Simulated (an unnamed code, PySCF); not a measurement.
System: C₄H₇O, charge 0, multiplicity 2. It need not be the lowest isomer of its formula. SMILES: O=C[C](C)C
Structure (B3LYP-D3(BJ)/def2-TZVP (unnamed code) minimum search):
```
C
C 1 1.4288
O 2 1.2319 1 124.44
H 2 1.1064 3 120.02 1 180.00
C 1 1.4844 2 120.23 4 -180.00
H 5 1.0878 1 110.89 2 0.00
H 5 1.0956 6 109.17 1 122.15
H 5 1.0956 6 109.17 7 115.69
C 1 1.4854 2 120.28 4 0.00
H 9 1.0905 1 112.01 2 0.00
H 9 1.0959 10 108.38 1 -122.67
H 9 1.0959 10 108.38 11 -114.65
```
Charge 0, spin multiplicity 2.
Markedly spin-contaminated UHF reference, which strains HF, MP2 and, less, CCSD(T): C[C](C)C=O.

Property: enthalpy of formation at 298 K (from the atomisation energy, B3LYP-D3(BJ)/def2-TZVP harmonic zero-point and thermal terms from PySCF, and the atoms' enthalpies of formation in the G2/97 table; no spin-orbit terms, and no core term in the frozen-core levels), in eV. Correlated levels leave the core frozen unless marked. UHF or UKS for open shells. Spin-orbit coupling is left out. Non-relativistic. The coupled-cluster limit lacks core correlation, which all-electron functionals hold. Basis-set limits of correlation are two-point, X^-3; Hartree-Fock from the larger set. The bracket is a focal-point correction in the basis named.

| level | program | enthalpy of formation at 298 K (eV) |
|---|---|---|
| r2SCAN/def2-TZVPD | unnamed code | -1.10 |
| PBE0-D4/def2-TZVP | unnamed code + dftd4 | -1.28 |

Q: Estimate the value at RI-MP2/CBS(cc-pVTZ,cc-pVQZ)+[CCSD(T)-MP2]/cc-pVTZ as computed with the unnamed code.

A: -0.64 eV, so PBE0-D4/def2-TZVP differs from it by -0.64 eV.
